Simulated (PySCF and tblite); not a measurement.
Values are calculated unless marked as measured or tabulated.
C₄H₈F₂, numbered as in [CH3:1][C@@H:2]([F:3])[C@H:4]([CH3:5])[F:6].

Level: PBE0-D3(BJ)/def2-TZVP//PBE0-D3(BJ)/def2-SVP, thermal terms from GFN2-xTB, symmetry numbers and mirror pairs counted. Conformers within 2.5 kcal/mol (GFN2-xTB free energy) were kept, 5 at most. (PySCF 2.14, tblite 0.8.)

Rotational constants are equilibrium values for the commonest isotopes; dipoles come from the energy level named.

Torsions listed: F3–C2–C4–F6. Of a mirror pair one member is shown.

| conformer | shape | symmetry | weight % |
| --- | --- | --- | --- |
| 1 | 180° | Ci | 57.6 |
| 2 | 73° | C1 (pair) | 42.4 |

Sets of constants, in random order:

```
set  A (MHz)  B (MHz)  C (MHz)  abs μa (D)  abs μb (D)  abs μc (D)
  P     4756     2607     2405        1.09        2.14        1.19
  Q     4596     3052     1977        0.00        0.00        0.00
```

**Question.** Match each set to its conformer.

**Answer.** P is conformer 2, Q is conformer 1.

The run behind this (14 atoms in its input) took 1.9 min (wall time) on one thread of Intel Xeon Platinum 8124M. The host was shared, so the time is rough.
